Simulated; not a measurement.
Two isomers of C4H6F2: A = `C/C(F)=C(/C)F`, B = `C/C=C(\F)CF`.

Computed with an electronic-structure code on PBE0-D4/def2-TZVP structures; ΔE is electronic, products minus reactants. CBS: MP2 limit from def2 TZ/QZ plus the TZ coupled-cluster correction, frozen cores. Double bonds are as drawn, so ΔE can hold a change between cis and trans. Functionals use def2-TZVPP. B3LYP here is the variant with VWN-RPA as its local correlation; programs differ in this. Each species was taken in one conformer, which may not be the lowest.

Which isomer does CCSD(T)/CBS put lower? Give the gap. (An estimate is asked.)

Computed: A, by 13.8 kJ/mol.

Give E(B) − E(A) in kJ/mol with CCSD/def2-TZVPP, B3LYP-D4, ωB97M-V, r2SCAN-D4, CCSD(T)/def2-SVP, B3LYP, PBE0-D4. (Estimate.)

The calculation gave: CCSD/def2-TZVPP 12.1, B3LYP-D4 16.4, ωB97M-V 16.7, r2SCAN-D4 19.8, CCSD(T)/def2-SVP 16.4, B3LYP 15.8, PBE0-D4 18.4. None reverses the order clearly.

Does the order hold for the free energy at 298.15 K (harmonic terms from PBE0-D4)? (Best estimate.)

The calculation gave: Yes: G(B) − G(A) = +13.7 kJ/mol, for one conformer each.

Largest T1 diagnostic: 0.011.

From BLYP to BHLYP (50 % exact exchange), in def2-TZVPP and without D4, E(B) − E(A) moves by −4.1 kJ/mol. Leaving LDA and LC-ωPBE aside and taking each functional with its dispersion term where it has one, the values, not all of them listed here, spread over 7.4 kJ/mol, from BHLYP-D4 to PBE-D4. LDA lies +6.0 kJ/mol from PBE without D4.

Wall-clock times of runs on species here (12 atoms): LC-wPBE/def2-TZVPP single point, 2.7 s; B3LYP-D4/def2-TZVPP single point (2 runs), 5 to 8 s each; CCSD(T)/def2-SVP single point (2 runs), 11 to 17 s each; CCSD(T)/def2-TZVPP single point (2 runs), 5.6 to 8.4 min each. They ran on 4 threads of Arm Neoverse V1 (where recorded). Some hosts were shared with other jobs. The program was a development build.
